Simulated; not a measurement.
Program: an electronic-structure code.

Input:

```yaml
crystal:
  periodic: [false, false, false]
  atoms:
    - { symbol: C, position_ang: [0.5256, -0.4551, 1.0878] }
    - { symbol: C, position_ang: [0.365, 0.0954, -0.3237] }
    - { symbol: Cl, position_ang: [1.6426, -0.3388, -1.4298] }
    - { symbol: C, position_ang: [-0.9121, 0.3845, -0.9287] }
    - { symbol: O, position_ang: [-0.1574, 1.4215, -0.4318] }
    - { symbol: H, position_ang: [1.404, -0.045, 1.5408] }
    - { symbol: H, position_ang: [0.5044, -1.5028, 1.0905] }
    - { symbol: H, position_ang: [-0.3191, -0.0533, 1.6921] }
    - { symbol: H, position_ang: [-1.8676, 0.1293, -0.3183] }
    - { symbol: H, position_ang: [-1.1024, 0.3131, -1.9761] }
basis:
  gaussian: { orbitals: def2-SVP }
hamiltonian:
  xc: pbe0
  dispersion: d4
neb:
  order_check: false
  images: 5
  f_tol: 0.03
  max_iterations: 8
  initial_path: idpp
  final_atoms:
    - { symbol: C, position_ang: [0.5256, -0.4551, 1.0878] }
    - { symbol: C, position_ang: [0.365, 0.0954, -0.3237] }
    - { symbol: Cl, position_ang: [0.30477, 1.83593, -0.42941] }
    - { symbol: C, position_ang: [0.83448, -0.58521, -1.50562] }
    - { symbol: O, position_ang: [-0.50426, -0.63309, -1.19365] }
    - { symbol: H, position_ang: [1.404, -0.045, 1.5408] }
    - { symbol: H, position_ang: [0.5044, -1.5028, 1.0905] }
    - { symbol: H, position_ang: [-0.3191, -0.0533, 1.6921] }
    - { symbol: H, position_ang: [1.41405, -1.58186, -1.35906] }
    - { symbol: H, position_ang: [1.16214, -0.08375, -2.38854] }
  spring: -5.0
```

Run as:

```bash
$ dft run input.yaml --threads 2 --pin off --max-ram 3072MiB --backend cpu --events-out ev --progress --plain --runs-dir out
```

Task: Does this input run?

Result: The input was rejected before any iteration.

```
Error: invalid value for `neb.spring`: must be finite and > 0; got -5 eV/Å²
```

Cost: the PBE0-D4/def2-SVP path search behind this (10 atoms in its input) lasted 0.02 s of wall time on 2 threads of Arm Neoverse V1. The host was shared with other jobs. The program was a development build.
